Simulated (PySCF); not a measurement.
Bonds broken one at a time in the series SiF3-X. All species are isolated molecules in the gas phase. One relaxed conformer stands for each flexible species; it need not be the lowest. Strings in code marks are SMILES.

Calculation: r2SCAN-D4/def2-TZVP (PySCF). 

| species | dipole moment (D) | highest occupied spin orbital (eV) |
|---|---|---|
| radical fragment (`F[SiH]F`) | 1.30 | -6.08 |
| radical fragment (`[F]`) | 0.00 | -10.68 |
| whole molecule (`C[Si](F)(F)F`) | 2.35 | – |
| radical fragment (`[CH3]`) | 0.00 | -5.88 |
| whole molecule (`F[Si](F)(F)F`) | 0.00 | – |
| whole molecule (`F[Si](F)(F)Br`) | 0.74 | – |
| radical fragment (`[Si](F)(F)Br`) | 0.93 | -6.57 |
| whole molecule (`[Si](F)(O)(F)F`) | 2.16 | – |
| radical fragment (`O[Si](F)F` (H–O–Si–F torsion 178°)) | – | -6.15 |
| radical fragment (`[NH2]`) | 1.95 | -7.41 |
| whole molecule (`F[Si]([SiH3])(F)F`) | 1.97 | – |
| whole molecule (`F[Si](F)(F)[AlH2]`) | 2.21 | – |
